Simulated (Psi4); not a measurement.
**HNO (nitroxyl): HF/STO-3G**

What is the vertical electron affinity of HNO (nitroxyl) at HF/STO-3G? 

Program for the calculation: Psi4 1.11.

2 further runs of the same task are left out: 2 set aside as unsound or not needed.

### 1 The structure to begin with

HNO has 3 atoms, charge 0, and is taken as a singlet. As SMILES, `N=O`. The coordinates come from a PBE0-D4/def2-TZVP relaxation.

Bond lengths: N1–O2 1.190 Å, N1–H3 1.063 Å. Angles: O2–N1–H3 108.9°.

### 2 Energy and gradient at HF/STO-3G

Contents of hno.py:

```python
import psi4

psi4.set_memory(1600000000)
psi4.set_num_threads(1)
psi4.core.set_output_file('hno.out', False)

mol = psi4.geometry("""
N     -0.283700     0.312790    -0.117160
O      0.755300     0.397200     0.456500
H     -0.471600    -0.709980    -0.339350
units angstrom
symmetry c1
""")

psi4.set_options({
    'reference': 'rhf',
    'puream': True,
    'e_convergence': 1e-09,
    'd_convergence': 1e-08,
    'scf_type': 'pk',
})

energy_value, wavefunction = psi4.gradient('scf/STO-3G', return_wfn=True)
print('gradient / Eh bohr^-1')
print(energy_value.np.round(6))
print(f'energy = {wavefunction.energy():.10f} Eh')
for k, v in sorted(psi4.core.scalar_variables().items()):
    print(f'{k:45s} {v:18.10f}')
```

Launch:

```sh
$ python hno.py
```

hno.out:

```text
[...]
  Running in c1 symmetry.
[...]
  Nuclear repulsion =   30.697191710216298
[...]
  Multiplicity = 1
[...]
  Nalpha       = 8
  Nbeta        = 8
[...]
    Number of basis functions: 11
[...]
   @RHF iter   1:  -128.01929363631751   -1.07525e+00   2.17667e-02 DIIS/ADIIS
[...]
   @RHF iter  10:  -128.05839062102669   -2.84217e-13   4.16366e-09 DIIS
[...]
    Orbital Energies [Eh]
    ---------------------
    Doubly Occupied:
       1A    -20.391357     2A    -15.473418     3A     -1.478869
       4A     -0.912105     5A     -0.658414     6A     -0.560645
       7A     -0.511745     8A     -0.324672
[...]
  @RHF Final Energy:  -128.05839062102669
   => Energetics <=
    Nuclear Repulsion Energy =             30.6971917102162983
    One-Electron Energy =                -236.8887130109673933
    Two-Electron Energy =                  78.1331306797244025
    Total Energy =                       -128.0583906210267173
[...]
 Multipole Moments:
 ------------------------------------------------------------------------------------
     Multipole            Electronic (a.u.)      Nuclear  (a.u.)        Total (a.u.)
 ------------------------------------------------------------------------------------
 L = 1.  Multiply by 2.5417464519 to convert [e a0] to [Debye]
 Dipole X            :          0.7170790           -0.8153048           -0.0982258
 Dipole Y            :          0.4297536           -0.9732402           -0.5434866
 Dipole Z            :         -0.0000000           -0.0000000           -0.0000000
 Magnitude           :                                                    0.5522916
[...]
  -Total Gradient:
     Atom            X                  Y                   Z
    ------   -----------------  -----------------  -----------------
       1        0.095994958382    -0.012663700298     0.000000000000
       2       -0.100682829669    -0.006811469530    -0.000000000000
       3        0.004687871287     0.019475169828     0.000000000000
[...]
```

On the terminal:

```text
gradient / Eh bohr^-1
[[ 0.095995 -0.012664  0.      ]
 [-0.100683 -0.006811 -0.      ]
 [ 0.004688  0.019475  0.      ]]
energy = -128.0583906210 Eh
CURRENT ENERGY                                   -128.0583906210
CURRENT REFERENCE ENERGY                         -128.0583906210
DD SOLVATION ENERGY                                 0.0000000000
HF KINETIC ENERGY                                 126.8117210102
HF POTENTIAL ENERGY                              -254.8701116312
HF TOTAL ENERGY                                  -128.0583906210
HF VIRIAL RATIO                                     2.0098308705
NUCLEAR REPULSION ENERGY                           30.6971917102
ONE-ELECTRON ENERGY                              -236.8887130110
PCM POLARIZATION ENERGY                             0.0000000000
PE ENERGY                                           0.0000000000
SCF ITERATION ENERGY                             -128.0583906210
SCF ITERATIONS                                     10.0000000000
SCF TOTAL ENERGY                                 -128.0583906210
TWO-ELECTRON ENERGY                                78.1331306797
```

Run time: 1 s. Hardware: 1 thread of Intel Xeon 6975P-C (Granite Rapids), shared host; peak memory 0.18 GiB.

### 3 The doublet anion: the energy at UHF/STO-3G

Contents of job.inp:

```
memory 1600 MB

molecule {
  -1 2
  N     -0.283700     0.312790    -0.117160
  O      0.755300     0.397200     0.456500
  H     -0.471600    -0.709980    -0.339350
  symmetry c1
  no_reorient
  no_com
}

set {
  basis STO-3G
  reference uhf
  puream true
  e_convergence 1e-09
  d_convergence 1e-08
  scf_type pk
  maxiter 100
}

e_tot, wfn = energy("scf", return_wfn=True)
oeprop(wfn, "MAYER_INDICES", "QUADRUPOLE", "MULLIKEN_CHARGES")
```

Launch:

```sh
$ psi4 -n 1 job.inp job.out
```

job.out:

```text
[...]
  Running in c1 symmetry.
[...]
  Nuclear repulsion =   30.697191710216305
[...]
  Multiplicity = 2
[...]
  Nalpha       = 9
  Nbeta        = 8
[...]
    Number of basis functions: 11
[...]
   @UHF iter   1:  -127.80169855503181   -8.57660e-01   2.07914e-02 DIIS/ADIIS
[...]
   @UHF iter  13:  -127.85368781281501   -3.55271e-13   7.30240e-09 DIIS
[...]
   @S^2 Observed:                7.519650175E-01
[...]
    Orbital Energies [Eh]
    ---------------------
    Alpha Occupied:
       1A    -19.746730     2A    -14.834804     3A     -0.993391
       4A     -0.479434     5A     -0.184565     6A     -0.180051
       7A     -0.079440     8A      0.149134     9A      0.180094
    Alpha Virtual:
      10A      1.044138    11A      1.374879
    Beta Occupied:
       1A    -19.728445     2A    -14.821560     3A     -0.926041
       4A     -0.408203     5A     -0.158478     6A     -0.053791
[...]
  @UHF Final Energy:  -127.85368781281501
   => Energetics <=
    Nuclear Repulsion Energy =             30.6971917102163054
    One-Electron Energy =                -245.0602007712848263
    Two-Electron Energy =                  86.5093212482534994
    Total Energy =                       -127.8536878128150107
  UHF NO Occupations:
  HONO-2 :    7  A 1.9996828
  HONO-1 :    8  A 1.9993345
[...]
 Multipole Moments:
 ------------------------------------------------------------------------------------
     Multipole            Electronic (a.u.)      Nuclear  (a.u.)        Total (a.u.)
 ------------------------------------------------------------------------------------
 L = 1.  Multiply by 2.5417464519 to convert [e a0] to [Debye]
 Dipole X            :         -6.9245579            6.7744792           -0.1500787
 Dipole Y            :         -9.5573210            8.8007380           -0.7565830
 Dipole Z            :         -4.8805673            4.7101991           -0.1703683
 Magnitude           :                                                    0.7899157
 L = 2.  Multiply by 1.3450342976 to convert [e a0^2] to [Debye ang]
 Quadrupole XX       :        -29.0798482           19.1038795           -9.9759687
 Quadrupole XY       :         -7.7008730            7.5481533           -0.1527198
[...]
  Mulliken Charges: (a.u.)
   Center  Symbol    Alpha    Beta     Spin     Total
       1     N     3.94896  3.48682  0.46214 -0.43577
       2     O     4.51110  3.93385  0.57724 -0.44495
       3     H     0.53995  0.57933 -0.03938 -0.11928
   Total alpha =  9.00000, Total beta =  8.00000, Total charge = -1.00000
  Mayer Bond Indices:
  Total Bond Index:
  Irrep: 1 Size: 3 x 3
[...]
```

It took 1.1 s on 1 thread of Intel Xeon 6975P-C (Granite Rapids), shared host; peak memory 0.18 GiB.

### 4 Summary of results

Level: HF/STO-3G.

| quantity | value |
| --- | --- |
| singlet HNO: total energy | -128.05839 Eh |
| singlet HNO: dipole moment | 1.40 D |
| singlet HNO: HOMO energy | -8.83 eV |
| singlet HNO: LUMO energy | 6.30 eV |
| singlet HNO: HOMO–LUMO gap | 15.14 eV |
| singlet HNO: largest force on an atom | 5.189 eV/Å |
| doublet anion: total energy | -127.85369 Eh |
| doublet anion: HOMO energy (highest over α and β) | 4.90 eV |
| doublet anion: LUMO energy (lowest over α and β) | 22.04 eV |
| doublet anion: ⟨S²⟩ | 0.752 |
| vertical electron affinity (to the doublet anion) | -5.570 eV |

**Reading.** The anion lies 5.57 eV (128 kcal/mol) above the neutral: the electron isn't bound at this level, and such a value depends on the basis. Without diffuse functions anions come out too high. Hartree–Fock misses the correlation that binds many anions. The largest force (singlet HNO) is 5.19 eV/Å: the shape isn't a stationary point for this species at this level. In a minimal basis such a difference can be off by several eV, whatever the method. Mulliken charges (doublet anion) run from -0.44 on O2 to -0.12 on H3; they depend strongly on the basis. The HOMO (doublet anion) lies at positive energy, 4.90 eV: the electron is unbound at this level or held by a compact basis; values depend on the basis.
